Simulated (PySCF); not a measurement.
# CClF (SMILES F[C]Cl) at UPBE/STO-6G

Aim: the vertical triplet–singlet gap of CClF at UPBE/STO-6G, from 2 runs. The job is set up through a Python script.

The results are computed with PySCF 2.14.0.

18 further runs of the same task are left out: 6 that didn't finish, 12 set aside as unsound or not needed.

**1. Starting point**

CClF has 3 atoms, charge 0, and is taken as a triplet. As SMILES, `F[C]Cl`. The shape is that of a GFN2-xTB optimisation.

Bond lengths: F1–C2 1.332 Å, C2–Cl3 1.644 Å. Angles: F1–C2–Cl3 123.8°.

**2. The energy at UPBE/STO-6G**

Input file run.py:

```python
from pyscf import gto, dft

molecule = gto.M(
    atom='''
F     -0.998630     0.639490    -0.473520
C     -0.216580    -0.392190    -0.160770
Cl     1.215200    -0.247300     0.634290
''',
    max_memory=1860,
    verbose=3,
    basis='sto-6g',
    spin=2,
)

ks = dft.UKS(molecule)
ks.xc = 'pbe'
ks.grids.level = 5
ks.conv_tol = 1e-10
ks.kernel()
if not ks.converged:
    ks = ks.newton().run(ks.mo_coeff, ks.mo_occ)

energy = ks.e_tot
print('E = %.10f Eh' % energy)
```

Started as:

```sh
$ OMP_NUM_THREADS=1 python run.py
```

The log of the run:

```text
WARN: HOMO -0.0805404328913986 >= LUMO -0.19946778412109

WARN: HOMO -0.0676528485896007 >= LUMO -0.0753163328978517

WARN: HOMO -0.0586225631202045 >= LUMO -0.0582800324646931

WARN: HOMO -0.0475950046700145 >= LUMO -0.049510417454654

WARN: HOMO -0.0515000336035485 >= LUMO -0.0523015224356731

WARN: HOMO -0.0516429535907399 >= LUMO -0.0519838081330113

WARN: HOMO -0.0516529723893779 >= LUMO -0.0519429747612064

WARN: HOMO -0.0516518628997704 >= LUMO -0.051948006004357

WARN: HOMO -0.0516517430557926 >= LUMO -0.0519483282484285

WARN: HOMO -0.0516517817366011 >= LUMO -0.0519483214314597

converged SCF energy = -595.448688111285  <S^2> = 2.0018745  2S+1 = 3.0012494
E = -595.4486881113 Eh
```

Wall time 4.2 s (1 thread of Arm Neoverse V1, shared host); peak memory 0.2 GiB.

**3. The singlet, same level**

Input file calc.py:

```python
from pyscf import gto, dft

mol = gto.M(
    atom='F -0.998630 0.639490 -0.473520; C -0.216580 -0.392190 -0.160770; Cl 1.215200 -0.247300 0.634290',
    max_memory=1860,
    verbose=3,
    basis='sto-6g',
    spin=0,
)

myscf = dft.RKS(mol)
myscf.xc = 'pbe'
myscf.grids.level = 5
myscf.conv_tol = 1e-10
myscf.kernel()
if not myscf.converged:
    myscf = myscf.newton().run(myscf.mo_coeff, myscf.mo_occ)

etot = myscf.e_tot
print('Final energy', etot)
```

Started as:

```sh
$ OMP_NUM_THREADS=1 python calc.py
```

The log of the run:

```text
converged SCF energy = -595.47422639856
Final energy -595.4742263985604
```

It took 2.9 s on 1 thread of Arm Neoverse V1, shared host; peak memory 0.19 GiB.

**4. Results**

Level: UPBE/STO-6G.

| quantity | value |
| --- | --- |
| triplet: total energy | -595.44869 Eh |
| triplet: dipole moment | 0.87 D |
| triplet: HOMO energy (highest over α and β) | -1.41 eV |
| triplet: ⟨S²⟩ | 2.002 |
| singlet: total energy | -595.47423 Eh |
| singlet: dipole moment | 1.61 D |
| singlet: HOMO energy | -2.03 eV |
| singlet: LUMO energy | -0.71 eV |
| singlet: HOMO–LUMO gap | 1.32 eV |
| vertical energy of the singlet above the triplet | -0.695 eV |

In words: At this shape the singlet lies 0.69 eV (16.0 kcal/mol) below the triplet. In a minimal basis such a difference can be off by several eV, whatever the method.
